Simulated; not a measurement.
The input, for the program:

```yaml
crystal:
  periodic: [false, false, false]
  atoms:
    - {symbol: Si, position_ang: [0.000000, -0.118572, 0.606157]}
    - {symbol: O, position_ang: [0.000000, 0.162082, -1.027349]}
    - {symbol: H, position_ang: [0.000000, 1.366569, 0.980666]}
    - {symbol: H, position_ang: [0.000000, -0.635437, -1.563283]}
basis:
  gaussian: {orbitals: cc-pVDZ}
magnetization: {spin_polarized: true, initial_magnetization: 0}
hamiltonian: {xc: {name: B2PLYP}}
correlation: {electrons: outside_noble_gas}
```

```sh
$ dft run in.yaml --threads 1 --pin off --events-out ev --progress --plain --max-ram 2816MiB --backend cpu
```

Output:

```
400 factors; integrals over basis functions are off by at most 1.4e-3 eV
mean field evaluation 1: about -9945.9512 eV, gradient 2.9e1 eV
mean field evaluation 2: about -9945.9697 eV, gradient 2.9e1 eV
mean field evaluation 4: about -9948.8953 eV, gradient 1.7e0 eV
mean field evaluation 8: about -9948.9137 eV, gradient 3.9e-2 eV
mean field evaluation 16: about -9948.9138 eV, gradient 1.6e-5 eV
mean field -9948.91377073 eV, -365.6158374582 hartree, gradient 2.0e-6 eV, S^2 0.000000; 2 other end points of the search recorded, 0 dependent functions left out
6 core orbitals not correlated: weight in the atoms' cores, before any rotation towards them, 1.000 or more for the frozen orbitals, at most 0.000 for the correlated occupied ones
reference -9948.91388325 eV, -365.6158415933 hartree; 6, 6 occupied and 30, 30 virtual orbitals, 400 factors
second order -9.24776062 eV of doubles, -0.00000000 eV of singles
Total energy: -9951.41077862 eV, -365.7076008056 hartree
```

Ran on 1 thread of AMD EPYC 7R13, shared host: 1.1 s wall, 0.15 GiB peak host memory.
